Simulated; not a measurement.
## Nudged elastic band run: C₅H₁₀

Input file:

```yaml
crystal:
  periodic: [false, false, false]
  atoms:
    - { symbol: C, position_ang: [-1.319085, 1.011917, 0.828513] }
    - { symbol: C, position_ang: [-0.402913, -0.1774, 0.496293] }
    - { symbol: C, position_ang: [1.139994, 0.083886, 0.457703] }
    - { symbol: C, position_ang: [1.221289, -0.68854, -0.894042] }
    - { symbol: C, position_ang: [-0.33378, -0.645338, -0.99587] }
    - { symbol: H, position_ang: [-1.178418, 1.329343, 1.870378] }
    - { symbol: H, position_ang: [-1.09658, 1.865063, 0.174703] }
    - { symbol: H, position_ang: [-2.373692, 0.737828, 0.691709] }
    - { symbol: H, position_ang: [-0.637132, -1.025337, 1.159174] }
    - { symbol: H, position_ang: [1.376479, 1.150979, 0.345368] }
    - { symbol: H, position_ang: [1.723716, -0.327994, 1.292174] }
    - { symbol: H, position_ang: [1.606786, -1.709913, -0.772519] }
    - { symbol: H, position_ang: [1.773365, -0.191347, -1.703196] }
    - { symbol: H, position_ang: [-0.686844, 0.130076, -1.68963] }
    - { symbol: H, position_ang: [-0.834985, -1.594022, -1.231458] }
basis:
  gaussian: { orbitals: STO-3G }
hamiltonian:
  xc: pbe0
  dispersion: d4
neb:
  order_check: false
  images: 7
  f_tol: 0.05
  max_iterations: 18
  initial_path: idpp
  final_atoms:
    - { symbol: C, position_ang: [-1.33897703, 1.00355779, 0.80564185] }
    - { symbol: C, position_ang: [-0.44962432, -0.19833259, 0.44667565] }
    - { symbol: C, position_ang: [1.10082236, -0.01030573, 0.55282431] }
    - { symbol: C, position_ang: [1.26155439, -0.66958412, -0.85077514] }
    - { symbol: C, position_ang: [-0.27692285, -0.54493895, -1.07006678] }
    - { symbol: H, position_ang: [-1.0261514, 1.89524258, 0.24721069] }
    - { symbol: H, position_ang: [-2.38915982, 0.79432919, 0.56205338] }
    - { symbol: H, position_ang: [-1.27268919, 1.22723405, 1.87875068] }
    - { symbol: H, position_ang: [-0.77377031, -1.08509672, 1.01396492] }
    - { symbol: H, position_ang: [1.39042656, 1.04955924, 0.55392189] }
    - { symbol: H, position_ang: [1.59557661, -0.51922565, 1.39121785] }
    - { symbol: H, position_ang: [1.59494388, -1.71442642, -0.78955972] }
    - { symbol: H, position_ang: [1.89737168, -0.13229772, -1.56757806] }
    - { symbol: H, position_ang: [-0.54063701, 0.30023843, -1.72070367] }
    - { symbol: H, position_ang: [-0.79456355, -1.44675241, -1.42427787] }
```

Run as:

```bash
$ dft run input.yaml --threads 1 --pin off --max-ram 2048MiB --backend cpu --events-out ev --progress --plain --runs-dir out
```

Output, in part (warnings, iteration lines, the closing report on the highest movable image, with atoms numbered from 0):

```
NEB end point (image 0): max|allowed force component| = 4.886e-4 eV/Å (the criterion of neb.relax_end_points is 1.000e-2)
NEB end point (image 8): max|allowed force component| = 2.431e-3 eV/Å (the criterion of neb.relax_end_points is 1.000e-2)
NEB iter   1: max|band force component| = 1.220e0 eV/Å  barrier→ = 0.2014 eV  barrier← = 0.2014 eV  Δτ_max = 0.0893 Å  (172 SCF iters)
NEB iter   2: max|band force component| = 3.893e-1 eV/Å  barrier→ = 0.1268 eV  barrier← = 0.1267 eV  CI = image 4  Δτ_max = 0.0133 Å  (156 SCF iters)
NEB iter   3: max|band force component| = 1.256e-1 eV/Å  barrier→ = 0.1205 eV  barrier← = 0.1204 eV  CI = image 4  Δτ_max = 0.0058 Å  (130 SCF iters)
NEB iter   4: max|band force component| = 1.224e-2 eV/Å  barrier→ = 0.1200 eV  barrier← = 0.1199 eV  CI = image 4  Δτ_max = 0.0000 Å  (265 SCF iters)
Total energy: -5278.70472742 eV, -193.9888206981 hartree
Atom 0 at    -1.418059     0.982541     0.736122 Å, force    -0.002020    -0.008835     0.003506 eV/Å
Atom 1 at    -0.488794    -0.206297     0.383925 Å, force     0.008458     0.007047    -0.007503 eV/Å
Atom 2 at     1.047542    -0.053581     0.649246 Å, force    -0.006217    -0.005863    -0.010958 eV/Å
Atom 3 at     1.336158    -0.660886    -0.756545 Å, force     0.012242     0.003715    -0.009306 eV/Å
Atom 4 at    -0.166788    -0.477204    -1.125034 Å, force     0.008723    -0.000676     0.010768 eV/Å
Atom 5 at    -0.863370     1.768789     1.264132 Å, force    -0.000046    -0.000653    -0.000613 eV/Å
Atom 6 at    -1.846143     1.426073    -0.171999 Å, force     0.000683    -0.000405     0.000440 eV/Å
Atom 7 at    -2.247127     0.663768     1.379541 Å, force    -0.006389     0.003561     0.003529 eV/Å
Atom 8 at    -0.858623    -1.128672     0.857254 Å, force    -0.007761     0.000697     0.005139 eV/Å
Atom 9 at     1.352292     0.999869     0.718162 Å, force    -0.005948     0.000634     0.000970 eV/Å
Atom 10 at     1.448238    -0.602045     1.512885 Å, force     0.001624     0.004740    -0.000177 eV/Å
Atom 11 at     1.631969    -1.717464    -0.706724 Å, force    -0.003171    -0.003153     0.002910 eV/Å
Atom 12 at     2.057272    -0.115400    -1.380311 Å, force     0.003332    -0.006433    -0.000726 eV/Å
Atom 13 at    -0.336732     0.410604    -1.749778 Å, force    -0.003299     0.001554     0.004886 eV/Å
Atom 14 at    -0.669636    -1.340893    -1.581575 Å, force    -0.000211     0.004072    -0.002866 eV/Å
Dipole moment:    -0.007920     0.003219     0.004652 e Å
```

The forces met the threshold. A vibrational analysis at the climbing image gives one clearly imaginary mode, 219i cm⁻¹: a first-order saddle point. Limits of this set-up: minimal basis.

Final band (atoms are numbered from 1 in the order of the input):

```json
{"image": "0", "path coordinate (Å)": "0.00", "energy (eV)": "0.000", "dihedral H6–C1–C2–C5 (°)": "-172"}
{"image": "1", "path coordinate (Å)": "0.44", "energy (eV)": "0.018", "dihedral H6–C1–C2–C5 (°)": "-157"}
{"image": "2", "path coordinate (Å)": "0.87", "energy (eV)": "0.060", "dihedral H6–C1–C2–C5 (°)": "-142"}
{"image": "3", "path coordinate (Å)": "1.31", "energy (eV)": "0.103", "dihedral H6–C1–C2–C5 (°)": "-128"}
{"image": "4", "path coordinate (Å)": "1.75", "energy (eV)": "0.120", "dihedral H6–C1–C2–C5 (°)": "-112"}
{"image": "5", "path coordinate (Å)": "2.18", "energy (eV)": "0.103", "dihedral H6–C1–C2–C5 (°)": "-97"}
{"image": "6", "path coordinate (Å)": "2.62", "energy (eV)": "0.060", "dihedral H6–C1–C2–C5 (°)": "-82"}
{"image": "7", "path coordinate (Å)": "3.06", "energy (eV)": "0.018", "dihedral H6–C1–C2–C5 (°)": "-67"}
{"image": "8", "path coordinate (Å)": "3.50", "energy (eV)": "0.000", "dihedral H6–C1–C2–C5 (°)": "-52"}
```

Run time: 3.6 min on 1 CPU thread of a shared host.
